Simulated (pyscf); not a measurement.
Routes from HS–GaH₂ + H₂S

Candidate steps break at most two bonds and form at most two. Each was searched with GFN2-xTB (tblite) first. Optimised with ωB97X-D3(BJ)/def2-SVP in PySCF. Energies: ωB97M-D3(BJ)/def2-TZVP, kJ/mol, from the separated reactants, singlet surface; ΔG‡ with ideal gas, 1 atm, RRHO with modes under 100 cm⁻¹ raised to 100, one conformer, R ln 2 for chiral ones without a mode under 150 cm⁻¹.

```json
[
 {"products": "HS–GaH₂ + H₂S", "type": "four-centre exchange", "ΔE‡": "16.7", "ΔE": "0.0", "ΔG‡ 298 K": "60.0", "ΔG‡ 900 K": "153.0", "ν‡ (cm⁻¹)": "1010i"},
 {"products": "HS–GaH–SH + H₂", "type": "four-centre exchange", "ΔE‡": "65.7", "ΔE": "-68.0", "ΔG‡ 298 K": "106.8", "ΔG‡ 900 K": "193.8", "ν‡ (cm⁻¹)": "1303i"}
]
```

Row 1: On the reactant side the descent ends in an adduct with a Ga–S contact, 51.7 kJ/mol under the separated species and 51.1 kJ/mol under the saddle at ωB97X-D3(BJ)/def2-TZVP. On the product side the descent ends in an adduct with a Ga–S contact, 51.7 kJ/mol under the separated species and 51.0 kJ/mol under the saddle at ωB97X-D3(BJ)/def2-TZVP. Row 2: On the reactant side the descent ends in an adduct with a Ga–S contact (not fully relaxed), 52.4 kJ/mol under the separated species and 102.0 kJ/mol under the saddle at ωB97X-D3(BJ)/def2-TZVP. 

Candidates for which no direct saddle was found, with how the search ended (this doesn't prove that none exists):
- HS–S–GaH₂ + H₂: saddle search did not converge

Plain bond fissions and candidates not yet searched are not listed, and one of them may be faster. Each barrier is that of the saddle found; lower ones may exist. Elements up to Kr have no core potential and no relativistic terms here.
